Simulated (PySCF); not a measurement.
**H2O: NMR shifts at several levels of theory**

How much do the NMR shifts of H2O (`O`) depend on the level of theory, and what does each level cost?

The runs use PySCF 2.14.0, with density-fitted response routines of our own; the level of theory stands in each step. All values are computed, except where a source is named. Atoms count from 0, in the outputs and in this text.

## (1) The starting structure

3 atoms, charge 0, multiplicity 1; geometry from: GFN2-xTB.

Bonds of the start (Å): O0–H1 0.96, O0–H2 0.96.

## (2) Nuclear shieldings: mPW1PW91/pcSseg-1

Job settings and geometry (Å):

```
{"job": {"kind": "nmr", "xc": "mPW1PW91", "basis": "pcSseg-1", "pop": false}, "charge": 0, "multiplicity": 1}
O      0.004291     0.378521    -0.002555
H     -0.768585    -0.189524    -0.011120
H      0.775774    -0.191535     0.001121
```

Method: GIAO mPW1PW91/pcSseg-1 NMR shielding, non-relativistic, gas phase.

On the command line:

```bash
OMP_NUM_THREADS=1 python probes_run.py task.json out
```

One launch serves the whole session: the jobs run in the order shown.

The program printed:

```text
coarse grid: 2328 points
cycle   1  E = -76.3028491121  dE = -6.230e-04  |g| = 6.609e-01  |ddm| = 1.205e+00
cycle   2  E = -76.2500978212  dE =  5.275e-02  |g| = 8.681e-01  |ddm| = 7.567e-01
cycle   3  E = -76.3790232597  dE = -1.289e-01  |g| = 2.369e-02  |ddm| = 4.419e-01
cycle   4  E = -76.3791168559  dE = -9.360e-05  |g| = 3.035e-03  |ddm| = 1.105e-02
cycle   5  E = -76.3791181325  dE = -1.277e-06  |g| = 4.127e-04  |ddm| = 1.326e-03
final grid: 21952 points
cycle   6  E = -76.3944485941  dE = -8.103e-06  |g| = 1.857e-03  |ddm| = 6.171e-03
cycle   7  E = -76.3944482818  dE =  3.123e-07  |g| = 2.272e-03  |ddm| = 1.864e-03
cycle   8  E = -76.3944491046  dE = -8.228e-07  |g| = 1.022e-04  |ddm| = 1.081e-03
cycle   9  E = -76.3944491064  dE = -1.840e-09  |g| = 4.773e-06  |ddm| = 5.435e-05
cycle  10  E = -76.3944491064  dE = -5.627e-12  |g| = 7.460e-07  |ddm| = 3.810e-06
converged SCF energy = -76.3944491064

GIAO shielding tensors (ppm)
atom      isotropic    diamagn.    paramagn.     s11        s22        s33       span
  0 O      334.855     384.216     -49.361    310.080    338.620    355.863     45.783
  1 H       30.884      30.800       0.085     23.688     25.148     43.818     20.129
  2 H       30.883      30.796       0.088     23.687     25.147     43.815     20.128
```

It took 0.2 s on 1 thread, shared host.

The references, computed at this level on geometries of the same kind, shield at (ppm): ¹H TMS 31.77, ¹⁷O H2O 334.9. Their shielding less the atom's gives the shift. The references are single molecules in the gas phase, so shifts against H2O, NH3, PH3, H3PO4 or CFCl3 are not on the usual liquid scales and can be off by tens of ppm. This molecule is itself the reference for ¹⁷O, where its shift is zero by definition. Atoms listed in one row are averaged.

| atoms | environment | σ (ppm) | δ (ppm) |
| --- | --- | --- | --- |
| H1, H2 | hydrogen on an oxygen | 30.88 | 0.88 |
| O0 | oxygen bonded to 2 H | 334.9 | 0.0 |

## (3) NMR shieldings: WP04/pcSseg-1

Job settings and geometry (Å):

```
{"job": {"kind": "nmr", "xc": "WP04", "basis": "pcSseg-1", "pop": false}, "charge": 0, "multiplicity": 1}
O      0.004291     0.378521    -0.002555
H     -0.768585    -0.189524    -0.011120
H      0.775774    -0.191535     0.001121
```

Method: GIAO WP04/pcSseg-1 NMR shielding, non-relativistic, gas phase.

The program printed:

```text
coarse grid: 2328 points
cycle   1  E = -77.7804276236  dE =  6.625e-02  |g| = 9.498e-01  |ddm| = 1.258e+00
cycle   2  E = -77.5911953573  dE =  1.892e-01  |g| = 1.377e+00  |ddm| = 1.155e+00
cycle   3  E = -77.9298985533  dE = -3.387e-01  |g| = 4.296e-02  |ddm| = 7.522e-01
cycle   4  E = -77.9302512695  dE = -3.527e-04  |g| = 5.690e-03  |ddm| = 2.265e-02
cycle   5  E = -77.9302559574  dE = -4.688e-06  |g| = 8.649e-04  |ddm| = 2.500e-03
final grid: 21952 points
cycle   6  E = -77.9508684018  dE = -1.430e-05  |g| = 8.984e-04  |ddm| = 7.591e-03
cycle   7  E = -77.9508684639  dE = -6.206e-08  |g| = 5.206e-04  |ddm| = 6.862e-04
cycle   8  E = -77.9508684877  dE = -2.382e-08  |g| = 3.292e-04  |ddm| = 3.821e-04
cycle   9  E = -77.9508685054  dE = -1.768e-08  |g| = 7.172e-06  |ddm| = 1.531e-04
cycle  10  E = -77.9508685054  dE = -8.271e-12  |g| = 1.604e-06  |ddm| = 3.852e-06
converged SCF energy = -77.9508685054

GIAO shielding tensors (ppm)
atom      isotropic    diamagn.    paramagn.     s11        s22        s33       span
  0 O      319.296     385.898     -66.602    291.336    317.029    349.523     58.187
  1 H       30.876      30.814       0.062     23.863     25.603     43.161     19.298
  2 H       30.875      30.809       0.065     23.862     25.603     43.159     19.297
```

Run time: 0.2 s. Hardware: 1 thread, shared host.

In short: δ O0 0.0, H1 1.12 ppm (means over like atoms).

## (4) Shielding tensors: B97-2/pcSseg-1

Job settings and geometry (Å):

```
{"job": {"kind": "nmr", "xc": "B97-2", "basis": "pcSseg-1", "pop": false}, "charge": 0, "multiplicity": 1}
O      0.004291     0.378521    -0.002555
H     -0.768585    -0.189524    -0.011120
H      0.775774    -0.191535     0.001121
```

Level: GIAO B97-2/pcSseg-1 NMR shielding, non-relativistic, gas phase.

The program printed:

```text
coarse grid: 2328 points
cycle   1  E = -76.2926339545  dE =  6.339e-03  |g| = 6.716e-01  |ddm| = 1.212e+00
cycle   2  E = -76.2311826186  dE =  6.145e-02  |g| = 8.989e-01  |ddm| = 7.905e-01
cycle   3  E = -76.3721113604  dE = -1.409e-01  |g| = 2.324e-02  |ddm| = 4.684e-01
cycle   4  E = -76.3722029219  dE = -9.156e-05  |g| = 3.482e-03  |ddm| = 1.103e-02
cycle   5  E = -76.3722045303  dE = -1.608e-06  |g| = 4.889e-04  |ddm| = 1.403e-03
final grid: 21952 points
cycle   6  E = -76.3890471933  dE = -8.651e-06  |g| = 1.907e-03  |ddm| = 7.391e-03
cycle   7  E = -76.3890468020  dE =  3.913e-07  |g| = 2.451e-03  |ddm| = 2.120e-03
cycle   8  E = -76.3890477727  dE = -9.708e-07  |g| = 7.166e-05  |ddm| = 1.162e-03
cycle   9  E = -76.3890477738  dE = -1.048e-09  |g| = 9.053e-06  |ddm| = 5.766e-05
cycle  10  E = -76.3890477738  dE = -1.485e-11  |g| = 1.248e-06  |ddm| = 4.813e-06
converged SCF energy = -76.3890477738

GIAO shielding tensors (ppm)
atom      isotropic    diamagn.    paramagn.     s11        s22        s33       span
  0 O      333.188     384.146     -50.958    307.893    336.774    354.898     47.006
  1 H       30.966      30.865       0.101     23.804     25.306     43.788     19.983
  2 H       30.965      30.861       0.104     23.804     25.306     43.785     19.982
```

It took 0.2 s on 1 thread, shared host.

Key values: δ O0 0.0, H1 0.86 ppm (means over like atoms).

## (5) Shielding tensors: BHandHLYP/pcSseg-1

Job settings and geometry (Å):

```
{"job": {"kind": "nmr", "xc": "BHandHLYP", "basis": "pcSseg-1", "pop": false}, "charge": 0, "multiplicity": 1}
O      0.004291     0.378521    -0.002555
H     -0.768585    -0.189524    -0.011120
H      0.775774    -0.191535     0.001121
```

With the program's defaults for keys left out, this is: GIAO BHandHLYP/pcSseg-1 NMR shielding, non-relativistic, gas phase.

The program printed:

```text
coarse grid: 2328 points
cycle   1  E = -76.3038403498  dE = -5.051e-02  |g| = 5.804e-01  |ddm| = 1.191e+00
cycle   2  E = -76.3051998326  dE = -1.359e-03  |g| = 5.956e-01  |ddm| = 5.615e-01
cycle   3  E = -76.3632627600  dE = -5.806e-02  |g| = 2.070e-02  |ddm| = 2.846e-01
cycle   4  E = -76.3633359927  dE = -7.323e-05  |g| = 3.326e-03  |ddm| = 8.524e-03
cycle   5  E = -76.3633384683  dE = -2.476e-06  |g| = 2.906e-04  |ddm| = 2.238e-03
final grid: 21952 points
cycle   6  E = -76.3736376394  dE = -3.397e-06  |g| = 1.051e-03  |ddm| = 3.458e-03
cycle   7  E = -76.3736377173  dE = -7.786e-08  |g| = 9.408e-04  |ddm| = 9.287e-04
cycle   8  E = -76.3736378576  dE = -1.403e-07  |g| = 1.014e-04  |ddm| = 4.600e-04
cycle   9  E = -76.3736378602  dE = -2.606e-09  |g| = 5.496e-06  |ddm| = 8.118e-05
cycle  10  E = -76.3736378602  dE = -1.296e-11  |g| = 1.087e-06  |ddm| = 6.590e-06
converged SCF energy = -76.3736378602

GIAO shielding tensors (ppm)
atom      isotropic    diamagn.    paramagn.     s11        s22        s33       span
  0 O      336.304     384.487     -48.183    312.873    338.620    357.418     44.545
  1 H       30.627      30.664      -0.038     23.329     24.711     43.840     20.512
  2 H       30.625      30.660      -0.035     23.328     24.710     43.838     20.511
```

Run time: 0.2 s. Hardware: 1 thread, shared host.

In short: δ O0 0.0, H1 1.27 ppm (means over like atoms).

## (6) Nuclear shieldings: CAM-B3LYP/pcSseg-1

Job settings and geometry (Å):

```
{"job": {"kind": "nmr", "xc": "CAM-B3LYP", "basis": "pcSseg-1", "pop": false}, "charge": 0, "multiplicity": 1}
O      0.004291     0.378521    -0.002555
H     -0.768585    -0.189524    -0.011120
H      0.775774    -0.191535     0.001121
```

Level: GIAO CAM-B3LYP/pcSseg-1 NMR shielding, non-relativistic, gas phase.

The program printed:

```text
coarse grid: 2328 points
cycle   1  E = -76.3011279530  dE = -3.633e-02  |g| = 6.427e-01  |ddm| = 1.189e+00
cycle   2  E = -76.2862243986  dE =  1.490e-02  |g| = 7.307e-01  |ddm| = 6.428e-01
cycle   3  E = -76.3723402675  dE = -8.612e-02  |g| = 2.437e-02  |ddm| = 3.397e-01
cycle   4  E = -76.3724304919  dE = -9.022e-05  |g| = 3.478e-03  |ddm| = 9.484e-03
cycle   5  E = -76.3724329209  dE = -2.429e-06  |g| = 4.022e-04  |ddm| = 2.187e-03
final grid: 21952 points
cycle   6  E = -76.3888026599  dE = -6.104e-06  |g| = 1.100e-03  |ddm| = 4.431e-03
cycle   7  E = -76.3888026978  dE = -3.786e-08  |g| = 1.103e-03  |ddm| = 9.615e-04
cycle   8  E = -76.3888028854  dE = -1.877e-07  |g| = 9.993e-05  |ddm| = 5.229e-04
cycle   9  E = -76.3888028877  dE = -2.246e-09  |g| = 7.667e-06  |ddm| = 7.362e-05
cycle  10  E = -76.3888028877  dE = -2.007e-11  |g| = 1.382e-06  |ddm| = 9.532e-06
converged SCF energy = -76.3888028877

GIAO shielding tensors (ppm)
atom      isotropic    diamagn.    paramagn.     s11        s22        s33       span
  0 O      340.168     383.878     -43.710    316.726    345.521    358.257     41.531
  1 H       30.762      30.766      -0.004     23.535     24.931     43.820     20.285
  2 H       30.761      30.762      -0.001     23.534     24.931     43.817     20.284
```

Run time: 0.3 s. Hardware: 1 thread, shared host.

This run: δ O0 0.0, H1 1.02 ppm (means over like atoms).

## (7) Nuclear shieldings: wB97X-D/pcSseg-1

Job settings and geometry (Å):

```
{"job": {"kind": "nmr", "xc": "wB97X-D", "basis": "pcSseg-1", "pop": false}, "charge": 0, "multiplicity": 1}
O      0.004291     0.378521    -0.002555
H     -0.768585    -0.189524    -0.011120
H      0.775774    -0.191535     0.001121
```

Level: GIAO wB97X-D/pcSseg-1 NMR shielding, non-relativistic, gas phase.

The program printed:

```text
coarse grid: 2328 points
cycle   1  E = -76.3087051064  dE = -5.591e-02  |g| = 6.297e-01  |ddm| = 1.188e+00
cycle   2  E = -76.3095966257  dE = -8.915e-04  |g| = 6.542e-01  |ddm| = 5.952e-01
cycle   3  E = -76.3779932390  dE = -6.840e-02  |g| = 2.355e-02  |ddm| = 2.982e-01
cycle   4  E = -76.3780837635  dE = -9.052e-05  |g| = 4.094e-03  |ddm| = 1.001e-02
cycle   5  E = -76.3780878430  dE = -4.079e-06  |g| = 3.269e-04  |ddm| = 3.324e-03
final grid: 21952 points
cycle   6  E = -76.3926774009  dE = -1.921e-05  |g| = 2.966e-03  |ddm| = 9.806e-03
cycle   7  E = -76.3926776901  dE = -2.892e-07  |g| = 2.881e-03  |ddm| = 2.655e-03
cycle   8  E = -76.3926789942  dE = -1.304e-06  |g| = 1.994e-04  |ddm| = 1.366e-03
cycle   9  E = -76.3926790113  dE = -1.716e-08  |g| = 2.480e-05  |ddm| = 3.466e-04
cycle  10  E = -76.3926790118  dE = -4.794e-10  |g| = 4.534e-06  |ddm| = 6.404e-05
converged SCF energy = -76.3926790118

GIAO shielding tensors (ppm)
atom      isotropic    diamagn.    paramagn.     s11        s22        s33       span
  0 O      334.698     384.552     -49.854    309.476    337.406    357.214     47.738
  1 H       30.873      30.817       0.056     23.680     25.124     43.815     20.135
  2 H       30.872      30.813       0.059     23.679     25.124     43.813     20.134
```

Wall time 0.3 s (1 thread, shared host).

Key values: δ O0 0.0, H1 0.96 ppm (means over like atoms).

(Continued in part 2 of 2.)
